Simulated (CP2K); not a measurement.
# PBE/TZV2P-MOLOPT-PBE-GTH (core potential) run of BSiH5 (boranylsilane)

Aim: the energy change on altering one bond length of BSiH5 (boranylsilane) at PBE/TZV2P-MOLOPT-PBE-GTH (core potential), from 2 runs. 

The calculation is run with CP2K 2026.2.

## (1) The system as given

The species is BSiH5 (7 atoms), meant as a singlet with charge 0. As SMILES, `B[SiH3]`. The shape is that of a PBE0-D4/def2-TZVP optimisation.

Bond lengths: B1–Si2 2.010 Å, B1–H3 1.196 Å, B1–H4 1.195 Å, Si2–H5 1.492 Å, Si2–H6 1.492 Å, Si2–H7 1.487 Å. Angles: B1–Si2–H5 108.8°, B1–Si2–H6 108.8°, B1–Si2–H7 115.1°, Si2–B1–H3 118.9°, Si2–B1–H4 123.6°, H5–Si2–H6 107.3°, H5–Si2–H7 108.3°, H6–Si2–H7 108.3°, H3–B1–H4 117.5°.

## (2) The energy at PBE/TZV2P-MOLOPT-PBE-GTH (core potential)

job.inp

```
&GLOBAL
  PROJECT job
  RUN_TYPE ENERGY
  PRINT_LEVEL MEDIUM
&END GLOBAL
&FORCE_EVAL
  METHOD Quickstep
  &DFT
    BASIS_SET_FILE_NAME BASIS_MOLOPT_UZH
    POTENTIAL_FILE_NAME POTENTIAL_UZH
    CHARGE 0
    MULTIPLICITY 1
    &QS
      METHOD GPW
      EPS_DEFAULT 1.0E-10
    &END QS
    # real-space grids
    &MGRID
      CUTOFF 400
      REL_CUTOFF 50
      NGRIDS 4
    &END MGRID
    &POISSON
      PERIODIC NONE
      POISSON_SOLVER MULTIPOLE
    &END POISSON
    &SCF
      SCF_GUESS ATOMIC
      EPS_SCF 1.0E-06
      MAX_SCF 40
      &OT ON
        MINIMIZER DIIS
        PRECONDITIONER FULL_ALL
      &END OT
      &OUTER_SCF
        EPS_SCF 1.0E-06
        MAX_SCF 10
      &END OUTER_SCF
    &END SCF
    &XC
      &XC_FUNCTIONAL PBE
      &END XC_FUNCTIONAL
    &END XC
    &PRINT
      &MOMENTS
        PERIODIC F
        REFERENCE COM
        MAX_MOMENT 1
      &END MOMENTS
      &MO_CUBES
        NLUMO 5
        NHOMO -1
        WRITE_CUBE F
      &END MO_CUBES
      &HIRSHFELD OFF
      &END HIRSHFELD
    &END PRINT
  &END DFT
  # atoms, cell and kinds
  &SUBSYS
    &CELL
      ABC [angstrom] 9.6 10.4 9.4
      PERIODIC NONE
    &END CELL
    &COORD
      UNIT bohr
      B     -0.0816362    -2.2468844     0.3860710
      Si     0.1683746     1.4840019    -0.2806243
      H     -2.1278316    -3.1947710     0.5482095
      H      1.7128478    -3.5952040     0.6338141
      H     -1.1640713     2.0662265    -2.6970171
      H     -1.1784332     2.8661476     1.7755867
      H      2.7864012     2.4921708    -0.4525894
    &END COORD
    &TOPOLOGY
      &CENTER_COORDINATES
      &END CENTER_COORDINATES
    &END TOPOLOGY
    &KIND B
      BASIS_SET TZV2P-MOLOPT-PBE-GTH-q3
      POTENTIAL GTH-PBE-q3
    &END KIND
    &KIND Si
      BASIS_SET TZV2P-MOLOPT-PBE-GTH-q4
      POTENTIAL GTH-PBE-q4
    &END KIND
    &KIND H
      BASIS_SET TZV2P-MOLOPT-PBE-GTH-q1
      POTENTIAL GTH-PBE-q1
    &END KIND
  &END SUBSYS
&END FORCE_EVAL
```

Started as:

```bash
$ OMP_NUM_THREADS=1 cp2k.psmp -i job.inp -o job.out
```

The program printed:

```text
CP2K| version string:                                       CP2K version 2026.2
[...]
 GLOBAL| Method name                                                        CP2K
[...]
 GLOBAL| Run type                                                         ENERGY
[...]
 DFT| Spin restricted Kohn-Sham (RKS) calculation                            RKS
 DFT| Multiplicity                                                             1
[...]
 DFT| Charge                                                                   0
[...]
 FUNCTIONAL| PBE:
 QS| Method:                                                                 GPW
[...]
 QS| Density cutoff [a.u.]:                                                200.0
[...]
 QS| Relative density cutoff [a.u.]:                                        25.0
[...]
                             - Atoms:                                          7
[...]
                             - Spherical basis functions:                    128
[...]
 Number of electrons:                                                         12
[...]
     1 OT DIIS     0.15E+00    1.2     0.17370749        -8.2356197305 -8.24E+00
[...]
    23 OT DIIS     0.15E+00    1.2     0.00000082        -9.6408325461 -6.39E-11
  *** SCF run converged in    23 steps ***
[...]
  Overlap energy of the core charge distribution:               0.00000312957323
  Self energy of the core charge distribution:                -23.34431563401615
  Core Hamiltonian energy:                                      6.55294331050330
  Hartree energy:                                              11.10754905183938
  Exchange-correlation energy:                                 -3.95701240397036
  Total energy:                                                -9.64083254607059
[...]
                     Mulliken Population Analysis
 #  Atom  Element  Kind  Atomic population                           Net charge
       1     B        1          3.014973                             -0.014973
       2     Si       2          3.644123                              0.355877
       3     H        3          1.042396                             -0.042396
       4     H        3          1.034299                             -0.034299
       5     H        3          1.086170                             -0.086170
       6     H        3          1.086391                             -0.086391
       7     H        3          1.091648                             -0.091648
 # Total charge                             12.000000                 -0.000000
[...]
  Dipole moment [Debye]
    X= -0.1926640E-02 Y= -0.2963534E+00 Z=  0.5132261E-01  Total=      0.3007708
[...]
 WARNING : did not converge in ot_eigensolver
 number of iterations          299  exceeded maximum
 current gradient / target gradient   1.6544719910759143E-004  /    1.0000000000000001E-005
[...]
 HOMO - LUMO gap [eV] :    3.857434
 ENERGY| Total FORCE_EVAL ( QS ) energy [hartree]             -9.640832546070595
[...]
```

Wall time 30 s (1 thread of Arm Neoverse V1, shared host); peak memory 0.76 GiB.

## (3) The distorted shape at the same level

job.inp, as its differences from that of step 2:

```diff
@@ -5,4 +5,5 @@
 &END GLOBAL
+
 &FORCE_EVAL
-  METHOD Quickstep
+  METHOD QS
   &DFT
@@ -16,3 +17,2 @@
     &END QS
-    # real-space grids
     &MGRID
@@ -29,6 +29,6 @@
       EPS_SCF 1.0E-06
-      MAX_SCF 40
+      MAX_SCF 30
       &OT ON
         MINIMIZER DIIS
-        PRECONDITIONER FULL_ALL
+        PRECONDITIONER FULL_SINGLE_INVERSE
       &END OT
@@ -58,6 +58,5 @@
   &END DFT
-  # atoms, cell and kinds
   &SUBSYS
     &CELL
-      ABC [angstrom] 9.6 10.4 9.4
+      ABC [angstrom] 9.8 10.4 9.4
       PERIODIC NONE
@@ -65,10 +64,9 @@
     &COORD
-      UNIT bohr
-      B     -0.0816362    -2.2468844     0.3860710
-      Si     0.1683746     1.4840019    -0.2806243
-      H     -2.1278316    -3.1947710     0.5482095
-      H      1.7128478    -3.5952040     0.6338141
-      H     -1.1640713     2.0662265    -2.6970171
-      H     -1.1784332     2.8661476     1.7755867
-      H      2.7864012     2.4921708    -0.4525894
+      B     -0.251045    -1.269038     0.217952
+      Si    -0.118745     0.705262    -0.134848
+      H     -1.333845    -1.770638     0.303752
+      H      0.698555    -1.982538     0.349052
+      H     -0.823845     1.013362    -1.413548
+      H     -0.831445     1.436662     0.953252
+      H      1.474500     1.318800    -0.239500
     &END COORD
```

Started as:

```bash
$ OMP_NUM_THREADS=1 cp2k.psmp -i job.inp -o job.out
```

The program printed:

```text
CP2K| version string:                                       CP2K version 2026.2
[...]
 GLOBAL| Method name                                                        CP2K
[...]
 GLOBAL| Run type                                                         ENERGY
[...]
 DFT| Spin restricted Kohn-Sham (RKS) calculation                            RKS
 DFT| Multiplicity                                                             1
[...]
 DFT| Charge                                                                   0
[...]
 FUNCTIONAL| PBE:
 QS| Method:                                                                 GPW
[...]
 QS| Density cutoff [a.u.]:                                                200.0
[...]
 QS| Relative density cutoff [a.u.]:                                        25.0
[...]
                             - Atoms:                                          7
[...]
                             - Spherical basis functions:                    128
[...]
 Number of electrons:                                                         12
[...]
     1 OT DIIS     0.80E-01    1.1     0.12509005        -8.1902267570 -8.19E+00
[...]
    28 OT DIIS     0.80E-01    1.2     0.00000078        -9.6298717337 -2.02E-10
  *** SCF run converged in    28 steps ***
[...]
  Overlap energy of the core charge distribution:               0.00000312084891
  Self energy of the core charge distribution:                -23.34431563401615
  Core Hamiltonian energy:                                      6.44569825379881
  Hartree energy:                                              11.18382849713661
  Exchange-correlation energy:                                 -3.91508597151113
  Total energy:                                                -9.62987173374295
[...]
                     Mulliken Population Analysis
 #  Atom  Element  Kind  Atomic population                           Net charge
       1     B        1          3.004915                             -0.004915
       2     Si       2          3.643129                              0.356871
       3     H        3          1.041888                             -0.041888
       4     H        3          1.031971                             -0.031971
       5     H        3          1.080117                             -0.080117
       6     H        3          1.080336                             -0.080336
       7     H        3          1.117645                             -0.117645
 # Total charge                             12.000000                  0.000000
[...]
  Dipole moment [Debye]
    X= -0.3015355E+00 Y= -0.4570883E+00 Z=  0.7903523E-01  Total=      0.5532630
[...]
 HOMO - LUMO gap [eV] :    3.830317
 ENERGY| Total FORCE_EVAL ( QS ) energy [hartree]             -9.629871733742950
[...]
```

Wall time 35 s (1 thread of Arm Neoverse V1, shared host); peak memory 0.75 GiB.

## (4) Outcome

Level: PBE/TZV2P-MOLOPT-PBE-GTH (core potential).

```
                                                          quantity        value
                                         first shape: total energy  -9.64083 Eh
                                        first shape: dipole moment       0.30 D
                                          first shape: HOMO energy     -7.24 eV
                                          first shape: LUMO energy     -3.38 eV
                                        first shape: HOMO–LUMO gap      3.86 eV
                                     distorted shape: total energy  -9.62987 Eh
                                    distorted shape: dipole moment       0.55 D
                                      distorted shape: HOMO energy     -7.28 eV
                                      distorted shape: LUMO energy     -3.45 eV
                                    distorted shape: HOMO–LUMO gap      3.83 eV
energy change with the Si2–H7 bond stretched from 1.487 to 1.711 Å     0.298 eV
```

**Reading.** With the Si2–H7 bond stretched from 1.487 to 1.711 Å the energy rises by 0.30 eV (6.9 kcal/mol). The first shape isn't relaxed at this level, so the change isn't measured from a minimum.
